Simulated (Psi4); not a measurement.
**HF/aug-cc-pVTZ (sweep point 9) run of [HF2]− (SMILES F[H-]F)**

Aim: the vertical ionisation energy of [HF2]− at HF/aug-cc-pVTZ (sweep point 9), from 2 runs. 

The results are computed with Psi4 1.11.

## (1) The system as given

The species is [HF2]− (3 atoms), meant as a singlet with charge -1. As SMILES, `F[H-]F`. Geometry: relaxed at PBE0-D4/def2-TZVPD.

A long bond or contact: F1–H2 1.143 Å.

## (2) A single-point energy at HF/aug-cc-pVTZ (sweep point 9)

Input file f2h.in:

```
memory 1600 MB

molecule geom {
  -1 1
  F     -1.83908146     0.65082168    -0.92785553
  H      0.00000000     0.00000000     0.00000000
  F      1.83908146    -0.65082168     0.92785553
  units au
  symmetry c1
}

set globals {
  basis aug-cc-pVTZ
  reference rhf
  puream true
  scf_type pk
}

energy('hf')
```

Started as:

```console
psi4 -n 1 f2h.in f2h.out
```

f2h.out:

```text
[...]
  Running in c1 symmetry.
[...]
  Nuclear repulsion =   27.080125651462279
[...]
  Multiplicity = 1
[...]
  Nalpha       = 10
  Nbeta        = 10
[...]
    Number of basis functions: 115
[...]
   @RHF iter   1:  -199.47749710840253   -8.73238e-01   4.78103e-03 ADIIS/DIIS
[...]
   @RHF iter   6:  -199.57729450719066   -2.47152e-07   8.41986e-07 DIIS
[...]
    Orbital Energies [Eh]
    ---------------------
    Doubly Occupied:
       1A    -25.957900     2A    -25.957878     3A     -1.258992
       4A     -1.212714     5A     -0.467765     6A     -0.331002
       7A     -0.331002     8A     -0.304934     9A     -0.304934
      10A     -0.283968
[...]
  @RHF Final Energy:  -199.57729450719066
   => Energetics <=
    Nuclear Repulsion Energy =             27.0801256514622786
    One-Electron Energy =                -340.4928233867699419
    Two-Electron Energy =                 113.8354032281170305
    Total Energy =                       -199.5772945071906577
[...]
 Multipole Moments:
 ------------------------------------------------------------------------------------
     Multipole            Electronic (a.u.)      Nuclear  (a.u.)        Total (a.u.)
 ------------------------------------------------------------------------------------
 L = 1.  Multiply by 2.5417464519 to convert [e a0] to [Debye]
 Dipole X            :         -0.0000000            0.0000000           -0.0000000
 Dipole Y            :         -0.0000000            0.0000000           -0.0000000
 Dipole Z            :         -0.0000000            0.0000000           -0.0000000
 Magnitude           :                                                    0.0000000
[...]
```

Wall time 5.1 s (1 thread of Intel Xeon Platinum 8259CL at 2.50GHz (Skylake/Cascade Lake), shared host); peak memory 0.55 GiB.

## (3) Doublet neutral HF2 at the same level

Input file job.in:

```
memory 1600 MB

molecule system {
  0 2
  F     -1.83908146     0.65082168    -0.92785553
  H      0.00000000     0.00000000     0.00000000
  F      1.83908146    -0.65082168     0.92785553
  units au
  symmetry c1
}

set {
  basis aug-cc-pVTZ
  reference uhf
  puream true
  scf_type pk
  maxiter 150
}

energy("hf")
```

Started as:

```console
psi4 job.in job.out -n 1
```

job.out:

```text
[...]
  Running in c1 symmetry.
[...]
  Nuclear repulsion =   27.080125651462279
[...]
  Multiplicity = 2
[...]
  Nalpha       = 10
  Nbeta        = 9
[...]
    Number of basis functions: 115
[...]
   @UHF iter   1:  -199.34235244523387   -7.38094e-01   2.39211e-03 ADIIS/DIIS
[...]
   @UHF iter   8:  -199.39722924191423   -1.13915e-07   7.48666e-07 DIIS
[...]
   @S^2 Observed:                8.349875261E-01
[...]
    Orbital Energies [Eh]
    ---------------------
    Alpha Occupied:
       1A    -26.405004     2A    -26.404986     3A     -1.699142
       4A     -1.659143     5A     -0.920960     6A     -0.781550
       7A     -0.741775     8A     -0.741775     9A     -0.722164
      10A     -0.722164
    Alpha Virtual:
      11A      0.043053    12A      0.134296    13A      0.161847
      14A      0.161847    15A      0.180106    16A      0.237196
      17A      0.237196    18A      0.250644    19A      0.334912
      20A      0.380922    21A      0.380922    22A      0.454027
      23A      0.602161    24A      0.658549    25A      0.720966
[...]
  @UHF Final Energy:  -199.39722924191423
   => Energetics <=
    Nuclear Repulsion Energy =             27.0801256514622786
    One-Electron Energy =                -332.8591188838769312
    Two-Electron Energy =                 106.3817639905004597
    Total Energy =                       -199.3972292419142036
  UHF NO Occupations:
  HONO-2 :    8  A 1.9993872
  HONO-1 :    9  A 1.9585890
[...]
 Multipole Moments:
 ------------------------------------------------------------------------------------
     Multipole            Electronic (a.u.)      Nuclear  (a.u.)        Total (a.u.)
 ------------------------------------------------------------------------------------
 L = 1.  Multiply by 2.5417464519 to convert [e a0] to [Debye]
 Dipole X            :          0.0000000            0.0000000            0.0000000
 Dipole Y            :          0.0000000            0.0000000            0.0000000
 Dipole Z            :         -0.0000000            0.0000000           -0.0000000
 Magnitude           :                                                    0.0000000
[...]
```

Wall time 6 s (1 thread of Intel Xeon Platinum 8259CL at 2.50GHz (Skylake/Cascade Lake), shared host); peak memory 0.55 GiB.

## (4) Results

At HF/aug-cc-pVTZ (sweep point 9):

| quantity | value |
| --- | --- |
| singlet [HF2]−: total energy | -199.57729 Eh |
| singlet [HF2]−: HOMO energy | -7.73 eV |
| singlet [HF2]−: LUMO energy | 5.32 eV |
| singlet [HF2]−: HOMO–LUMO gap (to an unbound level, set by the basis) | 13.05 eV |
| doublet neutral HF2: total energy | -199.39723 Eh |
| doublet neutral HF2: dipole moment | 0.00 D |
| doublet neutral HF2: HOMO energy (highest over α and β) | -17.46 eV |
| doublet neutral HF2: LUMO energy (lowest over α and β) | -2.39 eV |
| doublet neutral HF2: ⟨S²⟩ | 0.835 |
| vertical detachment energy (to the doublet neutral) | 4.900 eV |

In words: The vertical ionisation energy comes to 4.90 eV (113 kcal/mol). The negative HOMO energy of the first species, 7.73 eV, lies 2.83 eV above that difference.
